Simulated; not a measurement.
input.yaml

```yaml
crystal:
  periodic: [false, false, false]
  atoms:
    - { symbol: Si, position_ang: [0.057661, -0.306646, -0.599111] }
    - { symbol: C, position_ang: [0.288582, -0.059099, 2.474941] }
    - { symbol: H, position_ang: [-0.660493, 0.457025, 2.391169] }
    - { symbol: H, position_ang: [0.548903, -0.142363, 3.526189] }
    - { symbol: H, position_ang: [1.063851, 0.501399, 1.966899] }
    - { symbol: H, position_ang: [1.482855, -0.0023, -0.368573] }
    - { symbol: C, position_ang: [-1.018038, 1.222754, -0.392787] }
    - { symbol: H, position_ang: [-2.069504, 0.952297, -0.325037] }
    - { symbol: H, position_ang: [-0.759693, 1.792756, 0.494114] }
    - { symbol: H, position_ang: [-0.900546, 1.873839, -1.256296] }
    - { symbol: H, position_ang: [-0.067363, -0.778884, -1.997392] }
    - { symbol: H, position_ang: [-0.338936, -1.41029, 0.276637] }
    - { symbol: H, position_ang: [0.197818, -1.055987, 2.033946] }
basis:
  gaussian: { orbitals: "6-31G*" }
hamiltonian:
  xc: { name: BHLYP }
relax:
  f_tol: 0.03
  max_steps: 50
```

Run as:

```bash
$ dft run input.yaml --threads 1 --pin off --max-ram 2048MiB --backend cpu --events-out ev --progress --plain --runs-dir out
```

Hardware: 1 thread of Intel(R) Xeon(R) Platinum 8259CL CPU @ 2.50GHz (Skylake/Cascade Lake) (shared host).

Question: Roughly how long does this run take, and how much memory?

Answer: 49 s, with a peak of 0.15 GiB, for 12 ionic steps.
